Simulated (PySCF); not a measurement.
Run record for `Cc1ncno1`: KT3/def2-SVPD, IEF-PCM chloroform, TDA, 12 singlets.

Method: TDA KT3/def2-SVPD, vertical, IEF-PCM chloroform (non-equilibrium linear response), core orbitals frozen in the response (PySCF 2.14.0, density-fitted response routines). Geometry: GFN2-xTB. The command runs a driver script over a list of jobs; the input below is this job's line of settings and its coordinates in Å.

Command:
```bash
OMP_NUM_THREADS=1 python probes_run.py task.json out
```

Input:
```
{"job": {"kind": "uv", "xc": "KT3", "basis": "def2-SVPD", "solvent": "chloroform", "nstates": 12, "ntriplets": 2, "tda": true}, "charge": 0, "multiplicity": 1}
C     -1.535248    -0.054724     0.772247
C     -0.147088    -0.035057     0.272723
N      0.851828     0.659341     0.731527
C      1.873319     0.297699    -0.086413
N      1.530837    -0.564180    -0.993633
O      0.208879    -0.794097    -0.772279
H     -2.217237     0.251492    -0.019072
H     -1.803386    -1.064249     1.079139
H     -1.618664     0.622569     1.616006
H      2.865643     0.685861     0.005991
```

Question: What does the run print?

Answer: 
```
coarse grid: 8952 points
cycle   1  E = -305.6275498588  dE =  9.835e-01  |g| = 5.456e-01  |ddm| = 4.946e+00
cycle   2  E = -305.5082798919  dE =  1.193e-01  |g| = 9.295e-01  |ddm| = 2.758e+00
cycle   3  E = -305.6874252812  dE = -1.791e-01  |g| = 1.517e-01  |ddm| = 1.772e+00
cycle   4  E = -305.6919693985  dE = -4.544e-03  |g| = 5.829e-02  |ddm| = 2.204e-01
cycle   5  E = -305.6925884221  dE = -6.190e-04  |g| = 2.792e-02  |ddm| = 1.089e-01
cycle   6  E = -305.6927665433  dE = -1.781e-04  |g| = 5.629e-03  |ddm| = 5.027e-02
cycle   7  E = -305.6927740247  dE = -7.481e-06  |g| = 1.072e-03  |ddm| = 9.955e-03
final grid: 88304 points
cycle   8  E = -305.7049133728  dE = -8.717e-05  |g| = 1.567e-02  |ddm| = 2.151e-01
cycle   9  E = -305.7047389270  dE =  1.744e-04  |g| = 3.371e-02  |ddm| = 4.237e-02
cycle  10  E = -305.7049551464  dE = -2.162e-04  |g| = 4.585e-03  |ddm| = 3.074e-02
cycle  11  E = -305.7049601021  dE = -4.956e-06  |g| = 1.288e-03  |ddm| = 9.618e-03
cycle  12  E = -305.7049604385  dE = -3.364e-07  |g| = 3.902e-04  |ddm| = 2.045e-03
cycle  13  E = -305.7049604730  dE = -3.450e-08  |g| = 1.169e-04  |ddm| = 6.149e-04
cycle  14  E = -305.7049604761  dE = -3.103e-09  |g| = 3.833e-05  |ddm| = 1.858e-04
cycle  15  E = -305.7049604764  dE = -3.312e-10  |g| = 8.945e-06  |ddm| = 6.865e-05
converged SCF energy = -305.7049604764

Static polarisability (au): isotropic 61.004, principal 41.635 61.489 79.887

Singlet excitations
state   eV       nm        f      main configurations
  1   5.7136    217.0   0.00521   H-1->L 0.99
  2   6.8598    180.7   0.00451   H-2->L 0.88, H-1->L+1 0.09
  3   6.9221    179.1   0.30889   H->L 0.87
  4   7.1181    174.2   0.00441   H->L+2 0.98
  5   7.2181    171.8   0.01239   H-1->L+2 0.74, H-3->L 0.14, H->L+1 0.11
  6   7.3057    169.7   0.00592   H-3->L 0.39, H->L+1 0.31, H-1->L+2 0.26
  7   7.5290    164.7   0.00016   H-1->L+1 0.89, H-2->L 0.09
  8   7.9357    156.2   0.00147   H->L+3 1.00
  9   8.0729    153.6   0.01787   H-1->L+3 0.98
 10   8.3091    149.2   0.02773   H-2->L+2 0.97
 11   8.4782    146.2   0.00485   H-3->L+2 0.97
 12   8.5225    145.5   0.01555   H-2->L+1 0.91

Triplet excitations (Tamm-Dancoff, eV): 4.5610 5.3163
```

The SCF starts on a coarse grid where the log names one; the energy can jump when the final grid takes over, and dE then counts from the start density on the new grid. H and L stand for HOMO and LUMO; the number after each pair is its weight.

Question: Give S1 in cm⁻¹ and kJ/mol.

Answer: 5.7136 eV × 8065.54 = 46083 cm⁻¹; × 96.485 = 551.3 kJ/mol.

Question: Give the mean polarisability as a volume in Å³, and the ratio of the largest to the smallest principal value.

Answer: 61.004 au × 0.148185 = 9.04 Å³; 79.887/41.635 = 1.92.

In short: SCF converged in 15 cycles with 155 basis and 564 fitting functions; HOMO -7.17 eV, LUMO -1.69 eV; lowest singlet 5.71 eV; lowest triplet 4.56 eV (Tamm–Dancoff); mean polarisability 61.0 au.

Geometry: GFN2-xTB; no vibrations or thermal averaging.

Time: 11 s of wall time; peak memory 0.59 GiB. Hardware: one thread of an Intel Xeon at 2.60 GHz, shared host.
